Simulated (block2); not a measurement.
**AlH2F (SMILES [F][AlH2]): DMRG/STO-3G**

Aim: the energy change on altering one bond length of AlH2F at DMRG/STO-3G, from 2 runs. 

The results are computed with block2 0.5.4.

### Step 1. The structure to begin with

AlH2F: 4 atoms, total charge 0, spin state singlet. SMILES: `[F][AlH2]`. The shape comes from GFN2-xTB, which is rough for such elements, and wasn't checked as a minimum.

Bond lengths: F1–Al2 1.641 Å, Al2–H3 1.528 Å, Al2–H4 1.528 Å. Angles: F1–Al2–H3 119.2°, F1–Al2–H4 119.2°, H3–Al2–H4 121.7°.

### Step 2. The energy at DMRG/STO-3G

prepare.py reads:

```python
from pyscf import ao2mo, cc, dft, gto, mcscf, mp, scf
from pyscf.tools import fcidump

geom = """
F
Al 1 1.641404
H 2 1.527502 1 119.15877
H 2 1.527517 3 121.68288 1 -179.98977
"""
mol = gto.M(
    atom=geom,
    basis="sto-3g",
    spin=0,
    verbose=4,
    max_memory=2000,
)
print("basis functions = %d" % (mol.nao))
mf = scf.RHF(mol)
mf.conv_tol = 1e-10
mf.max_cycle = 200
mf.kernel()
if not mf.converged:
    mf = mf.newton().run(mf.mo_coeff, mf.mo_occ)
print(f"reference energy = {mf.e_tot:.10f}")
# MP2, CCSD and CCSD(T) with the same frozen core
ref = mf
pt = mp.MP2(ref, frozen=6).run()
mycc = cc.CCSD(ref, frozen=6)
mycc.max_cycle = 150
mycc.kernel()
print(f"MP2 total energy = {pt.e_tot:.10f}")
if mycc.converged:
    print(f"CCSD total energy = {mycc.e_tot:.10f}")
    print(f"CCSD(T) total energy = {mycc.e_tot + mycc.ccsd_t():.10f}")
    print(f"T1 diagnostic = {mycc.get_t1_diagnostic():.4f}")
# a few density functionals on the same geometry and basis
ks = dft.RKS(mol, xc="pbe0").set(conv_tol=1e-9, verbose=3).run()
if ks.converged:
    print(f"E(PBE0) = {ks.e_tot:.8f}")
ks = dft.RKS(mol, xc="r2scan").set(conv_tol=1e-9, verbose=3).run()
if ks.converged:
    print(f"E(r2SCAN) = {ks.e_tot:.8f}")
ks = dft.RKS(mol, xc="bhandhlyp").set(conv_tol=1e-9, verbose=3).run()
if ks.converged:
    print(f"E(BHLYP) = {ks.e_tot:.8f}")
ks = dft.RKS(mol, xc="lda,vwn5").set(conv_tol=1e-9, verbose=3).run()
if ks.converged:
    print("E(SVWN5) = %.8f" % (ks.e_tot))
# rotate to MP2 natural orbitals
occ_no, mo = mcscf.addons.make_natural_orbitals(mp.MP2(mf, frozen=6).run())
mf.mo_coeff = mo
# write the integrals of the correlated orbitals
cas = mcscf.CASCI(mf, 10, 12)
h1, ecore = cas.get_h1eff()
fcidump.from_integrals("FCIDUMP", h1, cas.get_h2eff(), 10, 12, nuc=ecore, ms=0)
# FCI check
ci = mcscf.CASCI(mf, 10, (6, 6))
ci.fix_spin_(ss=0)
ci.fcisolver.conv_tol = 1e-10
ci.fcisolver.max_cycle = 200
ci.kernel()
print("FCI energy = %.10f" % (ci.e_tot))
```

dmrg.conf reads:

```
sym c1
orbitals FCIDUMP
nelec 12
spin 0
irrep 1
occ 2 2 2 2 2 2 0 0 0 0
cbias 0.3
schedule
0 25 1E-09 1E-03
3 50 1E-09 1E-04
7 75 1E-09 1E-04
11 100 1E-09 1E-05
13 100 1E-10 0.0
end
maxiter 19
sweep_tol 1E-06
fiedler
mem 1g
num_thrds 1
prefix ./tmp
outputlevel 1
onepdm
```

Started as:

```console
python prepare.py && block2main dmrg.conf
```

The program printed:

```text
$ python prepare.py

[INPUT] verbose = 4
[INPUT] num. atoms = 4
[INPUT] num. electrons = 24
[INPUT] charge = 0
[INPUT] spin (= nelec alpha-beta = 2S) = 0
[INPUT] symmetry False subgroup None
[INPUT] Mole.unit = angstrom
[INPUT] Symbol           X                Y                Z      unit          X                Y                Z       unit  Magmom
[INPUT]  1 F      0.000000000000   0.000000000000   0.000000000000 AA    0.000000000000   0.000000000000   0.000000000000 Bohr   0.0
[INPUT]  2 Al     1.641404000000   0.000000000000   0.000000000000 AA    3.101804019766   0.000000000000   0.000000000000 Bohr   0.0
[INPUT]  3 H      2.385650905592   0.000000000000   1.333926123712 AA    4.508226840389   0.000000000000   2.520755044218 Bohr   0.0
[INPUT]  4 H      2.385648417664  -0.000232087806  -1.333944668343 AA    4.508222138886  -0.000438582390  -2.520790088492 Bohr   0.0

nuclear repulsion = 50.4104717491189
number of shells = 10
number of NR pGTOs = 48
number of NR cGTOs = 16
basis = sto-3g
ecp = {}
CPU time:         0.31
basis functions = 16

[... 37 lines left out ...]
converged SCF energy = -338.234325182716
reference energy = -338.2343251827
[... 22 lines left out ...]
Init t2, MP2 energy = -338.281324524163  E_corr(MP2) -0.0469993414468283
[... 10 lines left out ...]
CCSD converged
[... 1 line left out ...]
MP2 total energy = -338.2813245238
CCSD total energy = -338.2966594955
[... 1 line left out ...]
CCSD(T) total energy = -338.2998673277
[... 10 lines left out ...]
converged SCF energy = -338.914280795674
[... 10 lines left out ...]
converged SCF energy = -339.058742804155
[... 10 lines left out ...]
converged SCF energy = -339.089126267311
[... 10 lines left out ...]
converged SCF energy = -337.348856437615
[... 15 lines left out ...]
sorting_mo_energy = False
[... 14 lines left out ...]
CASCI converged
[... 1 line left out ...]
FCI energy = -338.3003687621
[... 37 lines left out ...]
integral sym error =            0
[... 51 lines left out ...]
Sweep =   12 | Direction =  forward | Bond dimension =  100 | Noise =  1.00e-05 | Dav threshold =  1.00e-09
Time elapsed =      0.953 | E =    -338.3003686173 | DE = -2.20e-08 | DW = 7.31971e-08

Sweep =   13 | Direction = backward | Bond dimension =  100 | Noise =  0.00e+00 | Dav threshold =  1.00e-10
Time elapsed =      1.069 | E =    -338.3003687344 | DE = -1.17e-07 | DW = 2.14438e-08

Final canonical form =  CRRRRRRRRR 0
DMRG Energy = -338.300368734379674
npdm string = ['(C+D)0']

Build NPDM MPO | Nsites =    10 | Nmaxops =  2 | SymbolFree = T | Cutoff = 0.00e+00
 Site =     0 /    10 .. L =        4 R =        1 M =            0 Tmid = 0.000 T = 0.000
 Site =     1 /    10 .. L =        4 R =       19 M =           19 Tmid = 0.000 T = 0.000
 Site =     2 /    10 .. L =        4 R =       17 M =           17 Tmid = 0.000 T = 0.000
 Site =     3 /    10 .. L =        4 R =       15 M =           15 Tmid = 0.000 T = 0.000
 Site =     4 /    10 .. L =        4 R =       13 M =           13 Tmid = 0.000 T = 0.000
 Site =     5 /    10 .. L =        4 R =       11 M =           11 Tmid = 0.000 T = 0.000
 Site =     6 /    10 .. L =        4 R =        9 M =            9 Tmid = 0.000 T = 0.000
 Site =     7 /    10 .. L =        4 R =        7 M =            7 Tmid = 0.000 T = 0.000
 Site =     8 /    10 .. L =        4 R =        5 M =            5 Tmid = 0.000 T = 0.000
 Site =     9 /    10 .. L =        1 R =        4 M =            4 Tmid = 0.000 T = 0.000
Ttotal =      0.000

Expectation | Direction =  forward | BRA bond dimension =  100 | KET bond dimension =  100
Time elapsed =      0.014
NPDM Sorting | Nsites =    10 | Nmaxops =  2 | DotSite = 2 | SymbolFree = T | Compressed = T | LowMem = F | Mem = 800 B
Ttotal =      0.000

DMRG OCC =   2.000 1.996 1.980 1.979 1.969 1.969 0.044 0.020 0.020 0.022
```

Wall time 3.7 s (1 thread of Intel Xeon 6975P-C (Granite Rapids), shared host); peak memory 0.2 GiB.

### Step 3. The distorted shape: the energy at DMRG/STO-3G

make_fcidump.py reads:

```python
from pyscf import ao2mo, cc, dft, gto, mcscf, mp, scf
from pyscf.tools import fcidump

mol = gto.M(atom="""
F     -1.45888936    -0.06302615     6.59195432
Al     0.01570362     0.00062361    -0.07050568
H     -0.73132401    -2.26332498    -1.69799451
H      1.37018372     2.29102836    -1.18935583
""", basis="sto-3g", unit="bohr", spin=0, verbose=3)
print("nao                     : %d" % (mol.nao))
mf = scf.RHF(mol)
mf.conv_tol = 1e-10
mf.max_cycle = 200
mf.kernel()
if not mf.converged:
    mf = mf.newton().run(mf.mo_coeff, mf.mo_occ)
print(f"E(SCF)                  : {mf.e_tot:.10f}")
ref = mf
pt = mp.MP2(ref, frozen=6).run()
mycc = cc.CCSD(ref, frozen=6)
mycc.max_cycle = 150
mycc.kernel()
print(f"E(MP2)                  : {pt.e_tot:.10f}")
if mycc.converged:
    print(f"E(CCSD)                 : {mycc.e_tot:.10f}")
    print("E(CCSD(T))              : %.10f" % (mycc.e_tot + mycc.ccsd_t()))
    print("T1                      : %.4f" % (mycc.get_t1_diagnostic()))
ks = dft.RKS(mol, xc="pbe0").set(conv_tol=1e-9, verbose=3).run()
if ks.converged:
    print(f"E(PBE0)                 : {ks.e_tot:.8f}")
ks = dft.RKS(mol, xc="r2scan").set(conv_tol=1e-9, verbose=3).run()
if ks.converged:
    print(f"E(r2SCAN)               : {ks.e_tot:.8f}")
ks = dft.RKS(mol, xc="bhandhlyp").set(conv_tol=1e-9, verbose=3).run()
if ks.converged:
    print("E(BHLYP)                : %.8f" % (ks.e_tot))
ks = dft.RKS(mol, xc="lda,vwn5").set(conv_tol=1e-9, verbose=3).run()
if ks.converged:
    print(f"E(SVWN5)                : {ks.e_tot:.8f}")
cas = mcscf.CASCI(mf, 10, 12)
h1, ecore = cas.get_h1eff()
fcidump.from_integrals("FCIDUMP", h1, cas.get_h2eff(), 10, 12, nuc=ecore, ms=0)
ci = mcscf.CASCI(mf, 10, (6, 6))
ci.fix_spin_(ss=0)
ci.fcisolver.conv_tol = 1e-10
ci.fcisolver.max_cycle = 200
ci.kernel()
print(f"exact diagonalisation   : {ci.e_tot:.10f}")
```

input.conf reads:

```
sym c1
orbitals FCIDUMP
nelec 12
spin 0
irrep 1
occ 2 2 2 2 2 2 0 0 0 0
cbias 0.2
schedule
0 50 1E-07 1E-04
3 100 1E-07 1E-05
7 100 1E-08 0.0
end
maxiter 13
sweep_tol 1E-06
fiedler
mem 1g
num_thrds 1
prefix ./tmp
outputlevel 2
onepdm
```

Started as:

```console
python make_fcidump.py && block2main input.conf
```

The program printed:

```text
$ python make_fcidump.py
nao                     : 16
converged SCF energy = -337.804605583503
E(SCF)                  : -337.8046055835
E(RMP2) = -338.022388422389  E_corr = -0.217782838886418
E(SCS-RMP2) = -338.064399357716  E_corr = -0.259793774213924
E(CCSD) = -338.0912520546406  E_corr = -0.286646471138078
E(MP2)                  : -338.0223884224
E(CCSD)                 : -338.0912520546
CCSD(T) correction = -0.0184946559492691
E(CCSD(T))              : -338.1097467106
T1                      : 0.1373
SCF not converged.
SCF energy = -338.363751263601
SCF not converged.
SCF energy = -338.018750312678
converged SCF energy = -338.74581820334
E(BHLYP)                : -338.74581820
SCF not converged.
SCF energy = -323.038527386819
CASCI E = -338.098426898241  E(CI) = -33.1752845430710  S^2 = 0.0000000
exact diagonalisation   : -338.0984268982

$ block2main input.conf

[... 61 lines left out ...]
 --> Site =    0-   1 .. Mmps =    3 Ndav =  11 E =   -335.4597018342 Error = 0.00e+00 FLOPS = 1.12e+08 Tdav = 0.00 T = 0.00
[... 21 lines left out ...]
 <-- Site =    4-   5 .. Mmps =   50 Ndav =   4 E =   -338.0953384071 Error = 4.75e-10 FLOPS = 6.34e+09 Tdav = 0.01 T = 0.02
[... 21 lines left out ...]
 --> Site =    8-   9 .. Mmps =   11 Ndav =   1 E =   -338.0987913359 Error = 3.46e-16 FLOPS = 7.78e+08 Tdav = 0.00 T = 0.00
[... 30 lines left out ...]
 --> Site =    3-   4 .. Mmps =  100 Ndav =   1 E =   -338.0987918379 Error = 1.08e-09 FLOPS = 7.45e+09 Tdav = 0.00 T = 0.01
[... 21 lines left out ...]
 <-- Site =    1-   2 .. Mmps =   57 Ndav =   1 E =   -338.0987918368 Error = 9.43e-15 FLOPS = 4.02e+09 Tdav = 0.00 T = 0.00
[... 30 lines left out ...]
 <-- Site =    6-   7 .. Mmps =   17 Ndav =   4 E =   -338.0988021067 Error = 1.82e-14 FLOPS = 4.61e+09 Tdav = 0.00 T = 0.01
[... 21 lines left out ...]
 --> Site =    6-   7 .. Mmps =   17 Ndav =   1 E =   -338.0988026146 Error = 3.95e-16 FLOPS = 2.53e+09 Tdav = 0.00 T = 0.00
[... 43 lines left out ...]
 <-- Site =    5-   6 .. Nterms =            9 Error =  0.000000000000/ 0.000000000000 FLOPS = 5.65e+09 Tmult = 0.00 T = 0.00
 <-- Site =    4-   5 .. Nterms =           11 Error =  0.000000000000/ 0.000000000000 FLOPS = 9.44e+09 Tmult = 0.00 T = 0.00
 <-- Site =    3-   4 .. Nterms =           13 Error =  0.000000000000/ 0.000000000000 FLOPS = 5.77e+09 Tmult = 0.00 T = 0.00
 <-- Site =    2-   3 .. Nterms =           15 Error =  0.000000000000/ 0.000000000000 FLOPS = 2.52e+09 Tmult = 0.00 T = 0.00
 <-- Site =    1-   2 .. Nterms =           17 Error =  0.000000000000/ 0.000000000000 FLOPS = 1.71e+09 Tmult = 0.00 T = 0.00
 <-- Site =    0-   1 .. Nterms =           19 Error =  0.000000000000/ 0.000000000000 FLOPS = 2.20e+08 Tmult = 0.00 T = 0.00
[... 7 lines left out ...]
NPDM Sorting | Nsites =    10 | Nmaxops =  2 | DotSite = 2 | SymbolFree = T | Compressed = T | LowMem = F | Mem = 800 B
 Site =     0 ..  T = 0.000
 Site =     1 ..  T = 0.000
 Site =     2 ..  T = 0.000
 Site =     3 ..  T = 0.000
 Site =     4 ..  T = 0.000
 Site =     5 ..  T = 0.000
 Site =     6 ..  T = 0.000
 Site =     7 ..  T = 0.000
 Site =     8 ..  T = 0.000
Ttotal =      0.000

DMRG OCC =   2.000 1.972 1.970 2.000 2.000 0.929 1.070 0.010 0.029 0.019
```

Wall time 7.7 s (1 thread of Intel Xeon 6975P-C (Granite Rapids), shared host); peak memory 0.2 GiB.

### Step 4. Summary of results

At DMRG/STO-3G, 6 core orbitals frozen:

| quantity | value |
| --- | --- |
| run 1, DMRG/STO-3G: total energy | -338.30037 Eh |
| run 1, DMRG/STO-3G: T1 diagnostic of the CCSD step | 0.017 |
| distorted shape: total energy | -338.09880 Eh |
| distorted shape: T1 diagnostic of the CCSD step | 0.137 |
| energy change with the F1–Al2 bond stretched from 1.641 to 3.611 Å | 5.485 eV |

In words: With the F1–Al2 bond stretched from 1.641 to 3.611 Å the energy rises by 5.48 eV (529 kJ/mol). The first shape isn't relaxed at this level, so the change isn't measured from a minimum. The minimal basis adds a large error of its own. The T1 diagnostic (distorted shape) of 0.137 is above the customary mark for such species, so a single reference may not serve.
